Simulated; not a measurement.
Chalcopyrite CdSnP₂, treated with PBE (PAW).

Numerical settings: plane-wave cutoff 520 eV, 8×8×8 k mesh, Fermi–Dirac smearing 0.01 eV, scalar-relativistic PAW data made under PBE.

Computed points:

```csv
V (Å³/atom),E − E_lowest (meV/atom),P (GPa)
25.139,8.08,2.569
25.663,1.95,1.212
26.187,0.00,0.002
26.711,1.79,-1.078
27.234,6.92,-2.040
```

Question: Estimate the bulk modulus and its pressure derivative from these points.

Answer: V0 = 26.188 Å³/atom, B0 = 57.1 GPa, B′ = 4.7 (fit to the energies at full precision).

Shape and atoms are relaxed at each volume.

Note: the relaxation could not lower the start's symmetry, so the cell can be a saddle point above a distorted one; the bulk modulus comes from volumes at which shape and atoms were relaxed.

Spin–orbit coupling is not included.

Static lattice: no zero-point or thermal effects.
